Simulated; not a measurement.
A run for the program: R-B3LYP/def2-TZVPPD on SO2 (SMILES O=S=O) with ghost functions, monomers drawn apart or pushed together. Files ending in .json are basis or fitting sets from the Basis Set Exchange.

Input:
```yaml
crystal:
  periodic: [false, false, false]
  atoms:
    - {symbol: O, position_ang: [-0.25166199, 0.96538519, 3.29460456]}
    - {symbol: S, position_ang: [0.61032213, -0.12488678, 2.90246451]}
    - {symbol: O, position_ang: [0.09897218, -1.46538550, 3.06669956]}
basis:
  gaussian:
    orbitals: def2-TZVPPD.json
    ghost_atoms:
      - {symbol: N, position_ang: [0.01650301, 0.00067770, 0.62235179]}
      - {symbol: H, position_ang: [-0.30499019, -0.92669669, 0.36976459]}
      - {symbol: H, position_ang: [-0.77807602, 0.63016042, 0.63148065]}
      - {symbol: H, position_ang: [0.67795129, 0.32053403, -0.07512107]}
hamiltonian:
  xc: {name: B3LYP}
scf: {lower_state_search: off}
```

It printed:

```
WARN dft: RAYON_NUM_THREADS=2 ignored (pool sized by the plan → 2); use --threads N
Functional definition: B3LYP
these checks for a lower state are left out or cut short: stability, starts, cluster_reference, orbital_swaps, neighbouring_geometries, increment
integrals: 0.13 GiB planned
1045 factors; their error is unknown
mean field: 1.16 GiB planned
mean field evaluation 1: about -14922.7205 eV, gradient 7.4e1 eV
mean field evaluation 2: about -14888.3586 eV, gradient 1.6e2 eV
mean field evaluation 4: about -14931.5399 eV, gradient 3.0e0 eV
mean field evaluation 8: about -14931.5578 eV, gradient 2.0e-1 eV
mean field evaluation 16: about -14931.5909 eV, gradient 2.2e-5 eV
mean field -14931.59089811 eV, -548.7258445096 hartree, gradient 3.8e-6 eV, S^2 0.000000; 0 other end points of the search recorded, 0 dependent functions left out
reference -14931.59113038 eV, -548.7258530454 hartree; 16, 16 occupied and 203, 203 virtual orbitals, 1045 factors
Total energy: -14931.59113038 eV, -548.7258530454 hartree
Checks for a lower state left out: stability, starts, cluster_reference, orbital_swaps, neighbouring_geometries, increment
```

The run converged.

Cost: very roughly 5 core-seconds.
